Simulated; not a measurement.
Consider the formal hydrolysis of a C–Cl bond: `Clc1cccs1` + H₂O → `Oc1cccs1` + HCl.

Isolated molecules relaxed with PBE0-D4/def2-TZVP; ΔE leaves out vibrations. CBS: MP2 limit from def2 TZ/QZ plus the TZ coupled-cluster correction, frozen cores. This one scheme is used for every species. Functionals use def2-TZVPP. B3LYP here is the variant with VWN-RPA as its local correlation; programs differ in this. HSE06 is defined as in plane-wave codes. One conformer a species, not always the lowest.

`Clc1cccs1`:

Cartesian coordinates in Å:
```
Cl -0.782 1.067 -2.657
C -0.312 0.342 -1.188
C -0.250 0.932 0.038
C 0.183 0.024 1.035
C 0.436 -1.221 0.544
S 0.151 -1.307 -1.137
H -0.504 1.969 0.209
H 0.302 0.289 2.077
H 0.775 -2.095 1.080
```

H₂O:

Cartesian coordinates in Å:
```
O 0.235 0.075 0.301
H -0.351 -0.677 0.191
H 0.116 0.602 -0.492
```

`Oc1cccs1`:

Cartesian coordinates in Å:
```
O -1.558 0.955 -1.513
C -0.711 0.500 -0.568
C 0.184 -0.528 -0.611
C 0.884 -0.669 0.617
C 0.511 0.242 1.552
S -0.706 1.296 0.955
H -1.453 0.420 -2.305
H 0.335 -1.155 -1.481
H 1.638 -1.424 0.792
H 0.876 0.362 2.560
```

HCl:

```xyz
2

Cl    0.004    0.636    0.068
H    -0.004   -0.636   -0.068
```

| level | ΔE (kJ/mol) | difference from CCSD(T)/CBS |
| --- | --- | --- |
| LDA (SPW92) | 2.0 | -15.6 |
| revPBE-D4 | 13.0 | -4.6 |
| BLYP-D4 | 11.3 | -6.3 |
| r2SCAN-D4 | 7.4 | -10.2 |
| B97M-V | 5.6 | -12.0 |
| B3LYP-D4 | 9.4 | -8.2 |
| r2SCANh-D4 | 7.4 | -10.2 |
| r2SCAN0-D4 | 7.4 | -10.2 |
| BHLYP-D4 | 7.1 | -10.5 |
| CAM-B3LYP-D4 | 4.2 | -13.4 |
| ωB97X-V | 5.7 | -11.9 |
| ωB97M-V | 7.6 | -10.0 |
| B2PLYP | 10.9 | -6.7 |
| PBE-QIDH | 12.1 | -5.5 |
| PBE | 8.2 | -9.4 |
| revPBE | 9.4 | -8.2 |
| BLYP | 6.4 | -11.2 |
| r2SCAN | 6.9 | -10.7 |
| PBE0 | 7.2 | -10.4 |
| B3LYP | 5.4 | -12.2 |
| r2SCANh | 6.9 | -10.7 |
| r2SCAN0 | 6.7 | -10.9 |
| HSE06 | 7.4 | -10.2 |
| CAM-B3LYP | 1.8 | -15.8 |
| LC-ωPBE | 3.8 | -13.8 |
| RPA@PBE/def2-TZVPP | 9.4 | -8.2 |
| HF/def2-SVP | -22.7 | -40.3 |
| MP2/def2-SVP | -1.0 | -18.6 |
| CCSD/def2-SVP | -10.7 | -28.3 |
| CCSD(T)/def2-SVP | -9.2 | -26.8 |
| HF/def2-TZVPP | -3.4 | -21.0 |
| SCS-MP2/def2-TZVPP | 17.8 | 0.2 |
| CCSD/def2-TZVPP | 8.2 | -9.4 |
| CCSD(T)/def2-TZVPP | 11.2 | -6.4 |
| HF/def2-QZVPP | -2.9 | -20.5 |
| MP2/def2-QZVPP | 26.7 | 9.1 |
| SCS-MP2/def2-QZVPP | 21.4 | 3.8 |
| HF/CBS(def2) | -2.8 | -20.4 |
| MP2/CBS(def2) | 29.3 | 11.7 |
| CCSD/CBS(def2) | 14.6 | -3.0 |
| CCSD(T)/CBS | 17.6 | 0 |

Largest T1 diagnostic among the species: 0.013.

At CCSD(T), def2-SVP lies −26.8 kJ/mol from the extrapolated value and def2-TZVPP −6.4 kJ/mol. In def2-TZVPP, CCSD(T) changes the Hartree–Fock value by +14.6 kJ/mol (the triples alone add +3.0 kJ/mol) and MP2 changes it by +26.3 kJ/mol. The D4 term adds +4.1 kJ/mol with B3LYP and +2.1 kJ/mol with PBE0; it sums over pairs of atoms, weighted by their polarisabilities, and B3LYP, whose exchange is more repulsive, gets the larger term.

CCSD(T)/CBS has its own doubt, a few kJ/mol and more with outer-core shells, so smaller differences from it don't rank the levels.

Wall-clock times of runs on species here (2 to 10 atoms): CCSD(T)/def2-QZVPP single point (2 runs), 0.95 to 1.4 s each on 2 threads; CCSD(T)/def2-TZVPP single point (4 runs), 0.25 s to 4.8 min each on 2 to 4 threads, plus one NVIDIA H100 GPU for one of the runs; r2SCAN-D4/def2-TZVPP single point (4 runs), 0.45 to 9 s each on 2 to 4 threads; CCSD(T)/def2-SVP single point (4 runs), 0.1 to 11 s each on 2 to 4 threads; B97M-V/def2-TZVPP single point (4 runs), 0.55 to 16 s each on 2 to 4 threads; PBE0-D4/def2-TZVP vibrational analysis (4 runs), 0.8 s to 4.4 min each on 2 to 4 threads, plus one NVIDIA H100 GPU for one of the runs. The processor was Arm Neoverse N1 (where recorded). Some hosts and some GPUs were shared with other jobs. The program was a development build.
